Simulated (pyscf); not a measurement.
**Rearrangement: H₃C–CH=O → oxirane**

Gas phase, singlet surface, charge 0. Bonds broken: C1–H4. Bonds formed: C1–O3, C2–H4. Structures and frequencies: ωB97X-D3(BJ)/def2-SVP in PySCF. Correlated levels are frozen-core, on RHF or UHF. ΔMP2 is the change of the MP2 total energy from the triple- to the quadruple-zeta basis.

Transition state (Å):

```xyz
7

C      0.0560     0.1679     0.6061
C     -0.7767    -0.6321    -0.3130
O      0.0340    -1.4828    -0.8513
H     -0.8765     0.3144    -0.9731
H      0.0056     1.2653     0.6453
H      0.9860    -0.3041     0.9457
H     -1.8190    -0.8923     0.0082
```

One imaginary mode, 947i cm⁻¹; descent along it reached the two sides named.

```
bond   change  reactant side (Å)  saddle  product side
-----  ------  -----------------  ------  ------------
C1–H4  breaks              1.103   1.840         2.225
C1–O3   forms              2.404   2.202         1.413
C2–H4   forms              2.146   1.158         1.099
```

Electronic energies relative to the reactant's lowest minimum found (kcal/mol):

```csv
level,barrier,reaction energy,reverse barrier
ωB97X-D3(BJ)/def2-TZVP,101.1,+25.6,75.5
PBE/def2-TZVP,86.6,+25.0,61.6
r²SCAN/def2-TZVP,91.2,+25.6,65.6
B3LYP-D3(BJ)/def2-TZVP,94.1,+28.5,65.6
PBE0-D3(BJ)/def2-TZVP,95.7,+24.3,71.4
M06-2X/def2-TZVP,101.5,+22.8,78.8
ωB97M-D3(BJ)/def2-TZVP,99.9,+26.8,73.0
HF/def2-TZVP,114.8,+30.6,84.1
MP2/def2-QZVPP,102.7,+25.5,77.1
CCSD/def2-TZVPP,100.9,+26.7,74.2
CCSD(T)/def2-TZVPP,91.3,+26.7,64.6
CCSD(T)/def2-TZVPP + ΔMP2(QZVPP),90.4,+26.5,63.9
```

With CCSD(T)/def2-TZVPP + ΔMP2(QZVPP) energies and thermal terms (ideal gas, 1 atm, RRHO with modes under 100 cm⁻¹ raised to 100, one conformer, R ln 2 for rigid chiral ones), in kcal/mol:

```csv
T (K),ΔH‡,ΔG‡,ΔH,ΔG
298,87.6,87.9,+27.3,+28.8
600,87.3,88.4,+26.9,+30.5
900,87.0,89.0,+26.8,+32.3
1200,86.7,89.7,+26.8,+34.2
```

The same reactants have a lower exit, to H₂C=CH–OH (barrier +68.8 kcal/mol at ωB97M-D3(BJ), against +99.9 kcal/mol here). This is the saddle that the search found; another between the same sides may lie lower. The saddle's structure and frequencies were computed with a closed-shell solution that is unstable to symmetry breaking, so a lower, open-shell solution exists there; treat the barriers with care. The reactant's and product's closed-shell solutions are stable. The CCSD(T) − MP2 part came from the unnamed code, without density fitting, on the same reference. The largest closed-shell T1 diagnostic is 0.067, which may signal static correlation.
